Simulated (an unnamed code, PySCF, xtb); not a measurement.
Noncovalent pair: NH3 (SMILES N) (first 4 atoms) with C2H4 (SMILES C=C); geometry from B3LYP-D3(BJ)/def2-TZVP, rigid monomers moved along the line of their centres of mass till N1···H10 is 2.87 Å.
(charge 0, multiplicity 1):
```xyz
10

N      0.12296    -0.08712    -0.16612
H      0.32890     0.70779    -0.76038
H      0.72357    -0.84903    -0.45979
H     -0.83350    -0.36547    -0.35436
C     -0.44972    -0.29472     4.51539
C      0.34448     0.43867     3.74796
H     -1.14059    -1.01405     4.09074
H     -0.44543    -0.21016     5.59594
H      1.03277     1.15580     4.18186
H      0.33759     0.35040     2.66667
```

```tsv
level	interaction energy (kcal/mol)	minus MP2/CBS(aug-cc-pVDZ, aug-cc-pVTZ) + ΔCCSD(T)/aug-cc-pVDZ	cost
GFN-FF	-0.62	0.60	-
HF/3-21G (no counterpoise)	-2.95	-1.73	-
HF/6-31G*	-0.79	0.42	-
HF/6-31G* (no counterpoise)	-1.28	-0.06	-
PBE/def2-TZVPPD	-1.10	0.12	×1
r2SCAN-D3(BJ)/def2-TZVPPD	-1.07	0.15	×2
B3LYP/3-21G (no counterpoise)	-3.90	-2.68	-
B3LYP/6-31G* (no counterpoise)	-1.79	-0.58	-
B3LYP/def2-TZVPPD	-0.70	0.52	×1
MP2/6-31G*	-1.02	0.19	-
SCS-MP2/aug-cc-pVDZ	-0.92	0.30	-
SCS-MP2/aug-cc-pVTZ	-0.99	0.23	-
CCSD(T)/aug-cc-pVDZ	-1.11	0.11	×7
MP2/CBS(aug-cc-pVDZ, aug-cc-pVTZ) + ΔCCSD(T)/aug-cc-pVDZ	-1.22	0.00	×8
```

 The comparison column counts from a level with limits of its own.

The rows run from -3.90 (B3LYP/3-21G (no counterpoise)) to -0.62 kcal/mol (GFN-FF).

Counterpoise-corrected where a basis set is named; no monomer relaxation. Rows marked so take none.

Frozen-core correlation. CBS: X⁻³ extrapolation of the correlation energy, Hartree–Fock from the larger set. Rows in 3-21G, 6-31G* carry no dispersion term and start afresh at each structure (6-31G* with six Cartesian d functions). MP2/6-31G* freezes PySCF's default core.

The values were computed with the unnamed code (Gaussian orbitals); PySCF for 3-21G rows, 6-31G* rows, the dispersion terms; xtb for the GFN methods.

Costs are rough ratios of core time to PBE/def2-TZVPPD (about 5 s over the structures, on one shared machine); a dash marks a level with no comparable run of its own.

The unnamed code is a quantum-chemistry and plane-wave program.
